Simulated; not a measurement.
Molecule: chloro-difluoro-methylsilane, CH₃ClF₂Si, charge 0, multiplicity 1. 
Coordinates optimised at B3LYP-D3(BJ)/def2-TZVP:
```
Si
F 1 1.5879
F 1 1.5879 2 106.57
C 1 1.8366 2 110.91 3 -120.83
H 4 1.0906 1 110.47 2 179.12
H 4 1.0906 5 108.44 1 -121.19
H 4 1.0915 5 108.60 6 -117.85
Cl 1 2.0400 2 107.80 3 115.51
```
Charge 0, spin multiplicity 1.


Wanted: enthalpy of formation at 298 K (from the atomisation energy, B3LYP-D3(BJ)/def2-TZVP harmonic zero-point and thermal terms from the program, and the atoms' enthalpies of formation in the G2/97 table, which holds older values for B and Si; no spin-orbit terms, and no core term in the frozen-core levels), in kcal/mol. Cores are frozen in the correlated levels unless marked. UHF or UKS for open shells. Spin-orbit coupling is left out. No relativistic terms. The coupled-cluster limit lacks core correlation, which all-electron functionals hold. CBS(X,Y): correlation extrapolated as X^-3; Hartree-Fock from the larger set. [CCSD(T)-MP2]/basis is that difference in the basis named.

```tsv
level	program	enthalpy of formation at 298 K (kcal/mol)
PBE-D4/def2-TZVPD	unnamed code + dftd4	-254.4
BLYP-D4/def2-TZVPD	unnamed code + dftd4	-238.2
revPBE-D4/def2-TZVPD	unnamed code + dftd4	-234.3
B3LYP/def2-TZVPD	unnamed code	-232.9
PBE0-D3(BJ)/def2-TZVPD	unnamed code + dftd3	-242.0
PBE0/def2-TZVP	unnamed code	-238.9
r2SCAN0-D4/def2-TZVPD	unnamed code + dftd4	-236.8
HSE06-D3(BJ)/def2-TZVPD	unnamed code + dftd3	-241.9
CAM-B3LYP-D3(BJ)/def2-TZVPD	unnamed code + dftd3	-246.5
wB97X-V/def2-TZVPD	unnamed code	-247.9
wB97X/def2-TZVPD	unnamed code	-246.2
MP2/STO-3G	unnamed code	-143.4
MP2/aug-cc-pV(T+d)Z	unnamed code	-257.0
RI-MP2/aug-cc-pV(T+d)Z	unnamed code	-256.8
RI-MP2/CBS(cc-pV(T+d)Z,cc-pV(Q+d)Z)	unnamed code	-274.5
SCS-MP2/cc-pV(T+d)Z	unnamed code	-238.8
CCSD(T)/STO-3G	unnamed code	-155.4
CCSD(T)/6-31G	unnamed code	-71.6
CCSD(T)/aug-cc-pV(D+d)Z	unnamed code	-192.9
CCSD(T)/aug-cc-pV(T+d)Z	unnamed code	-233.9
RI-MP2/CBS(aug-cc-pV(T+d)Z,aug-cc-pV(Q+d)Z)+[CCSD(T)-MP2]/aug-cc-pV(T+d)Z	unnamed code	-252.3
```
